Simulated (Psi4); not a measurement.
Pair of molecules, SMILES C with SMILES C=C (the first has 5 atoms); geometry from B3LYP-D3(BJ)/def2-TZVP, rigid monomers moved along the line of their centres of mass till H2···C6 is 3.42 Å.
(charge 0, multiplicity 1):
```xyz
11

C      0.01115    -0.01387    -0.44917
H      0.57466     0.14077     0.46941
H      0.58797     0.34761    -1.29958
H     -0.19266    -1.07662    -0.57515
H     -0.93059     0.53087    -0.39221
C     -0.52338     0.02185     3.70514
C      0.50233     0.00715     4.54318
H     -0.91375    -0.88768     3.26518
H     -1.01415     0.94472     3.42083
H      0.89324     0.91754     4.98142
H      0.99367    -0.91602     4.82600
```

These are SAPT0/jun-cc-pV(D+d)Z run with Psi4 values and carry that method's errors.

Give the four SAPT terms and the total, and say what mostly holds the pair together.

electrostatics -6.2, exchange 11.3, induction -1.3, dispersion -15.6, total -11.8 meV; the largest attraction is dispersion.
